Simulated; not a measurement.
The input, for the program:

```yaml
crystal:
  periodic: [false, false, false]
  atoms:
    - {symbol: Si, position_ang: [0.084419, -0.097023, 0.593152]}
    - {symbol: O, position_ang: [-0.200326, 0.101797, -1.033937]}
    - {symbol: H, position_ang: [0.050735, 1.136465, 1.407393]}
    - {symbol: H, position_ang: [0.776833, -0.048839, -1.523072]}
basis:
  gaussian: {orbitals: cc-pVDZ}
magnetization: {spin_polarized: false, initial_magnetization: 2}
correlation: {active_space: {ras: {orbitals: [5, 2, 29], electrons: 12, max_holes: 2, max_particles: 2}, fixed_orbitals: true}}
output: {forces: true}
```

```sh
$ dft run in.yaml --threads 1 --pin off --events-out ev --progress --plain --max-ram 2393MiB
```

The program prints:

```
399 factors; integrals over basis functions are off by at most 1.6e-3 eV
mean field evaluation 1: about -9926.6307 eV, gradient 2.9e1 eV
mean field evaluation 2: about -9926.6616 eV, gradient 2.9e1 eV
mean field evaluation 4: about -9928.9356 eV, gradient 3.0e0 eV
mean field evaluation 8: about -9929.0248 eV, gradient 2.1e-1 eV
mean field -9929.02546890 eV, -364.8849558470 hartree, gradient 2.8e-6 eV, S^2 2.000000; 0 other end points of the search recorded, 0 dependent functions left out
reference -9929.02546890 eV, -364.8849558470 hartree; 13, 11 occupied and 29, 31 virtual orbitals, 399 factors
state -9936.15728284 eV, -365.1470451752 hartree
the calculation of the forces begins
mean field evaluation 16: about -9928.9712 eV, gradient 3.3e-1 eV
Total energy: -9936.15728284 eV, -365.1470451752 hartree
Atom 0 at     0.084419    -0.097023     0.593152 Å, force    -0.028958    -0.269871     1.248735 eV/Å
Atom 1 at    -0.200326     0.101797    -1.033937 Å, force     4.246227    -0.688542    -3.279088 eV/Å
Atom 2 at     0.050735     1.136465     1.407393 Å, force     0.060961     0.201614     0.199985 eV/Å
Atom 3 at     0.776833    -0.048839    -1.523072 Å, force    -4.278230     0.756800     1.830368 eV/Å
Dipole moment:     0.337321    -0.088831    -0.046987 e Å
```

Natural occupations: 1.9861 1.9729 1.9693 1.9663 1.9633 0.9979 0.9931 0.0283 0.0236 0.0194 0.0112 0.0103 0.0064 0.0059 0.0056 0.0053 0.0048 0.0044 0.0040 0.0037 0.0032 0.0031 0.0022 0.0020.

Forces (eV/Å):
```
Si  -0.029 -0.270  1.249
O    4.246 -0.689 -3.279
H    0.061  0.202  0.200
H   -4.278  0.757  1.830
```

Ran on 1 thread of Arm Neoverse V1, shared host: 3.5 s wall, 0.22 GiB peak host memory.
